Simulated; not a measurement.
# CH6AlB: rigid scan of one bond length

A script is to give a rigid scan of one bond length; the system is CH6AlB. SMILES: [BH2][AlH][CH3].

All numbers are computed with the Python package of the program. Level of theory: r2SCAN/def2-SVP.

**1. Starting point**

Bond lengths: B1–Al2 2.021 Å, Al2–C3 1.976 Å, B1–H4 1.132 Å, B1–H5 1.233 Å, Al2–H6 1.613 Å, C3–H7 1.061 Å, C3–H8 1.161 Å, C3–H9 1.171 Å. Angles: B1–Al2–C3 117.5°, B1–Al2–H6 118.9°, C3–Al2–H6 120.5°, Al2–B1–H4 122.5°, Al2–B1–H5 120.6°, H4–B1–H5 116.9°, Al2–C3–H7 112.2°, Al2–C3–H8 108.2°, Al2–C3–H9 108.6°, H7–C3–H8 110.6°, H7–C3–H9 110.4°, H8–C3–H9 106.6°.

ch6alb.xyz, read by the script:

```xyz
9

B    -0.97200    0.87340   -1.39830
Al    0.12170    0.69250    0.29120
C     0.53500   -1.13480    0.92030
H    -1.47000   -0.01200   -1.89860
H    -1.14850    1.97830   -1.91680
H     1.00380    1.94860    0.78700
H    -0.24490   -1.82030    0.70290
H     1.52760   -1.47480    0.42210
H     0.73580   -1.09700    2.07320
```

**2. Script**

The input, ch6alb_scan.py:

```python
import warnings

import dft as az
import matplotlib.pyplot as plt
import numpy as np

BASIS_SET = "def2-SVP"
FUNCTIONAL = "r2scan"

warnings.simplefilter("ignore", az.DeckWarning)

system = az.Crystal.molecule_from_extxyz("ch6alb.xyz")

symbols = [site.symbol for site in system.cartesian_sites]
start = np.array([site.position_ang for site in system.cartesian_sites])
axis = (start[8] - start[2]) / np.linalg.norm(start[8] - start[2])
moving = [8]
lengths, energies = [1.0, 1.08, 1.17, 1.29, 1.46, 1.76, 2.11, 2.58], []
for length in lengths:
    xyz = start.copy()
    xyz[moving] += (length - np.linalg.norm(start[8] - start[2])) * axis
    point = az.Crystal.molecule()
    for symbol, place in zip(symbols, xyz):
        point = point.atom(symbol, place.tolist())
    calc = point.calculation()
    calc = calc.basis(gaussian=BASIS_SET)
    calc = calc.functional(FUNCTIONAL)
    r = calc.run(threads=1).report
    energies.append(r["free_energy_ev"])
    print(f"r = {length:6.3f} A  E = {energies[-1]:.5f} eV  <S^2> = {abs(r['mean_field']['state']['spin_squared']):.3f}")

print("energy above the lowest point (eV):", [round(e - min(energies), 3) for e in energies])
plt.figure(figsize=(4.5, 3))
plt.plot(lengths, np.array(energies) - min(energies), "o-")
plt.xlabel("bond length (A)")
plt.ylabel("E - E(min) (eV)")
plt.tight_layout()
plt.savefig("scan.png", dpi=100)
```

**3. The input behind the calls**

The package turns the script's settings into the engine's input (first run):

```yaml
crystal:
  periodic: [false, false, false]
  atoms:
    - { symbol: B, position_ang: [-0.972, 0.8734, -1.3983] }
    - { symbol: Al, position_ang: [0.1217, 0.6925, 0.2912] }
    - { symbol: C, position_ang: [0.535, -1.1348, 0.9203] }
    - { symbol: H, position_ang: [-1.47, -0.012, -1.8986] }
    - { symbol: H, position_ang: [-1.1485, 1.9783, -1.9168] }
    - { symbol: H, position_ang: [1.0038, 1.9486, 0.787] }
    - { symbol: H, position_ang: [-0.2449, -1.8203, 0.7029] }
    - { symbol: H, position_ang: [1.5276, -1.4748, 0.4221] }
    - { symbol: H, position_ang: [0.7064969507460479, -1.1025162114631444, 1.904955550374097] }
basis:
  gaussian:
    orbitals: def2-SVP
hamiltonian:
  xc: r2scan
```

**4. Launch**

On the command line:

```bash
> python ch6alb_scan.py
```

Output:

```text
r =  1.000 A  E = -8400.13774 eV  <S^2> = 0.000
r =  1.080 A  E = -8400.34572 eV  <S^2> = 0.000
r =  1.170 A  E = -8400.29291 eV  <S^2> = 0.000
r =  1.290 A  E = -8399.95398 eV  <S^2> = 0.000
r =  1.460 A  E = -8399.24311 eV  <S^2> = 0.000
r =  1.760 A  E = -8397.90527 eV  <S^2> = 0.000
r =  2.110 A  E = -8396.60958 eV  <S^2> = 0.000
r =  2.580 A  E = -8395.40480 eV  <S^2> = 0.000
energy above the lowest point (eV): [0.208, 0.0, 0.053, 0.392, 1.103, 2.44, 3.736, 4.941]
```

It took 41 s on 1 thread of Arm Neoverse N1, shared host; peak memory 0.22 GiB.

**5. Inputs of later runs**

The engine's inputs for some of the other runs:

Run 3, against run 1:

```diff
@@ -12 +12 @@
-    - { symbol: H, position_ang: [0.7064969507460479, -1.1025162114631444, 1.904955550374097] }
+    - { symbol: H, position_ang: [0.7356514323728761, -1.0970279674118788, 2.072346993937693] }
```

Run 6, against run 1:

```diff
@@ -12 +12 @@
-    - { symbol: H, position_ang: [0.7064969507460479, -1.1025162114631444, 1.904955550374097] }
+    - { symbol: H, position_ang: [0.8368346333130443, -1.0779805321751341, 2.6532937686584104] }
```

Run 8, against run 1:

```diff
@@ -12 +12 @@
-    - { symbol: H, position_ang: [0.7064969507460479, -1.1025162114631444, 1.904955550374097] }
+    - { symbol: H, position_ang: [0.9774621329248037, -1.0515078255749124, 3.46071131996517] }
```

Lines on the test bed's own set-up are left out of the output.

**6. Run by run**

From the records of these 8 runs:

| run | distance (Å) | energy from run 2 (eV) | SCF cycles | CPU time (s) |
| --- | --- | --- | --- | --- |
| 1 | 1.00 | 0.2080 | 15 | 4.5 |
| 2 | 1.08 | 0.0000 | 16 | 4.9 |
| 3 | 1.17 | 0.0528 | 16 | 4.9 |
| 4 | 1.29 | 0.3917 | 16 | 4.9 |
| 5 | 1.46 | 1.1026 | 17 | 4.9 |
| 6 | 1.76 | 2.4404 | 17 | 4.9 |
| 7 | 2.11 | 3.7361 | 19 | 5 |
| 8 | 2.58 | 4.9409 | 15 | 5.1 |

**7. Results**

```
                  quantity     value
             runs compared         8
           range of energy  4.941 eV
lowest point, distance (Å)      1.08
```

In words: The curve has its lowest point inside the range, at 1.08. The ends stand 0.208 and 4.94 eV above it. The distance scanned is the script's pair 2, 8. What to keep in mind:
- The rest of the molecule is held rigid at a force-field or estimated start geometry, and the basis set is modest; single-reference methods fail as a bond breaks.
- The orbitals are restricted, so S² is zero by construction.
